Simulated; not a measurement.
# BSiH2 (H-bridged), doublet in cc-pVDZ: errors against RCCSDTQ

Geometry: a point of a stretch scan, not a stationary point.

```xyz
4

Si    0.0000   -0.0035    0.6183
B     0.0000   -0.0761   -1.2244
H     0.0000    1.1523   -0.7366
H     0.0000   -0.2372   -3.3603
```

Basis cc-pVDZ. Only valence electrons are correlated (noble-gas cores frozen), which leaves 9 electrons in 36 orbitals. Prefix R: restricted or restricted open-shell reference; prefix U: unrestricted. Active spaces: valence = (9e, 10o) chosen from the atoms' valence shells.

Full CI isn't at hand for all of this; RCCSDTQ serves as the reference, and is uncertain by the last step of the cluster series or more. The frozen core follows each run's orbitals, which can shift R against U totals by a few meV.

Unrestricted rows (U) aren't spin-pure: their determinants' ⟨S²⟩ exceeds S(S+1) by up to 0.63, so they mix in states of higher spin.

The UHF ⟨S²⟩ is 1.379 and the T1 diagnostic (RCCSD) is 0.0304. The largest doubles amplitude (RCCSD) is 0.124 and the T1 diagnostic (UCCSD) is 0.0804.

**Question.** From what is known of these methods and the diagnostics, rank them by the size of their error in total energy against RCCSDTQ in cc-pVDZ, smallest first (an estimate: the text doesn't fix the numbers).
A. CASSCF (valence space)
B. UCCSDT
C. UHF
D. RCCSDT(Q)
E. UCCSD(T)

**Answer.** D (2 meV), B (23 meV), E (112 meV), A (2863 meV), C (5593 meV).

All errors are against RCCSDTQ in cc-pVDZ. Within each family the higher level lies nearer, as is usual though not guaranteed.

Natural occupations of CASSCF (valence space) about the gap: 1.979 1.950 1.933 1.803 0.987 0.201 0.054 0.043 0.025 0.025; effectively unpaired electrons, Σ n²(2−n)², 1.31.

Run times: 20 timed runs behind this (inputs of 4 atoms) took 0.49 to 26 s of wall time each (median 2.9 s), on 1 to 2 threads of AMD EPYC 7R13, plus one NVIDIA H100 GPU for 2 of the runs. Of these: CCSD(T)/cc-pVDZ (2 runs), 4.7 to 7 s each on one thread; CCSDT(Q)/cc-pVDZ (2 runs), 17 to 23 s each on one thread; CCSDTQ/cc-pVDZ, 26 s on one NVIDIA H100 GPU, with 2 threads. Each time covers all that its run computed. The hosts and some GPUs were shared, so the times are rough. The program was a development build.
